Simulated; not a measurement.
Input (r2SCAN0/def2-TZVPD):

Input:
```yaml
crystal:
  periodic: [false, false, false]
  atoms:
    - {symbol: C, position_ang: [-0.15861997, -0.44840327, 0.84420222]}
    - {symbol: N, position_ang: [-0.05110176, 0.87639105, 0.02017386]}
    - {symbol: C, position_ang: [-0.06304151, -0.43537575, -0.65724438]}
    - {symbol: H, position_ang: [0.92160219, 1.19925050, -0.01676903]}
    - {symbol: H, position_ang: [-0.95121643, -0.63771648, -1.26523745]}
    - {symbol: H, position_ang: [0.86217217, -0.68803607, 1.21639129]}
    - {symbol: H, position_ang: [0.85512331, -0.70556113, -1.19734895]}
basis:
  gaussian:
    orbitals: def2-TZVPD
hamiltonian:
  xc: {name: r2SCAN0}
total_charge: -1
output: {forces: true}
```

Output:

```
Functional definition: r2SCAN0
integrals: 0.04 GiB planned
731 factors; their error is unknown
mean field: 0.52 GiB planned
mean field evaluation 1: about -3622.9876 eV, gradient 2.4e1 eV
mean field evaluation 2: about -3621.7517 eV, gradient 3.2e1 eV
mean field evaluation 4: about -3624.6078 eV, gradient 1.0e0 eV
mean field evaluation 8: about -3624.6031 eV, gradient 8.0e-2 eV
mean field evaluation 16: about -3624.6031 eV, gradient 3.5e-5 eV
mean field -3624.60310112 eV, -133.2017071219 hartree, gradient 3.5e-5 eV, S^2 0.000000; 0 other end points of the search recorded, 0 dependent functions left out
the calculation of the forces begins
reference -3624.60311182 eV, -133.2017075151 hartree; 12, 12 occupied and 135, 135 virtual orbitals, 731 factors
Total energy: -3624.60311182 eV, -133.2017075151 hartree
Atom 0 at    -0.158620    -0.448403     0.844202 Å, force     0.188796     0.259224    -0.422062 eV/Å
Atom 1 at    -0.051102     0.876391     0.020174 Å, force     0.216672    -0.508920    -0.014418 eV/Å
Atom 2 at    -0.063042    -0.435376    -0.657244 Å, force    -0.012786     0.230077     0.234242 eV/Å
Atom 3 at     0.921602     1.199250    -0.016769 Å, force    -0.280208    -0.142723     0.035101 eV/Å
Atom 4 at    -0.951216    -0.637716    -1.265237 Å, force     0.107783     0.065821     0.127192 eV/Å
Atom 5 at     0.862172    -0.688036     1.216391 Å, force    -0.126906     0.060152    -0.076837 eV/Å
Atom 6 at     0.855123    -0.705561    -1.197349 Å, force    -0.093352     0.036369     0.116781 eV/Å
Dipole moment:     0.590392     0.095127    -0.650184 e Å
```
